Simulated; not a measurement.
Input file:

```yaml
crystal:
  periodic: [false, false, false]
  atoms:
    - {symbol: Al, position_ang: [-1.698837, 0.000000, 0.000000]}
    - {symbol: H, position_ang: [-2.491761, 1.373384, 0.000000]}
    - {symbol: H, position_ang: [-2.491761, -1.373384, 0.000000]}
    - {symbol: H, position_ang: [0.160163, 0.000000, 0.000000]}
    - {symbol: Si, position_ang: [1.805163, 0.000000, 0.000000]}
basis:
  gaussian: {orbitals: cc-pVDZ}
magnetization: {spin_polarized: false, initial_magnetization: 2}
correlation: {active_space: {ras: {orbitals: [4, 2, 35], electrons: 7, max_holes: 2, max_particles: 2}, fixed_orbitals: true}}
scf: {lower_state_search: off}
```

```sh
$ dft run in.yaml --threads 1 --pin off --events-out ev --progress --plain --max-ram 2393MiB
```

(1) One thing in this input was set wrong on purpose, beside settings that are merely unusual. What is the gravest fault, and what does the program do?

Results:

(1) Electron count of the space is wrong. How the run ends: stopped by an error.
```
these checks for a lower state are left out or cut short: stability, starts, cluster_reference, orbital_swaps, neighbouring_geometries, increment
495 factors; integrals over basis functions are off by at most 1.4e-3 eV
mean field evaluation 1: about -14488.3231 eV, gradient 9.9e0 eV
mean field evaluation 2: about -14488.3249 eV, gradient 9.9e0 eV
mean field evaluation 4: about -14489.1720 eV, gradient 7.0e-1 eV
mean field evaluation 8: about -14489.1771 eV, gradient 1.6e-3 eV
mean field -14489.17707837 eV, -532.4674365133 hartree, gradient 2.8e-6 eV, S^2 2.000000; 0 other end points of the search recorded, 0 dependent functions left out
reference -14489.17707837 eV, -532.4674365133 hartree; 16, 14 occupied and 35, 37 virtual orbitals, 495 factors
Error: 7 electrons in 41 orbitals form no window around the highest filled level of the reference
```

Cost: the run behind this (5 atoms in its input) lasted 0.42 s of wall time on one thread of Arm Neoverse V1. The host was shared, and the program was a development build.
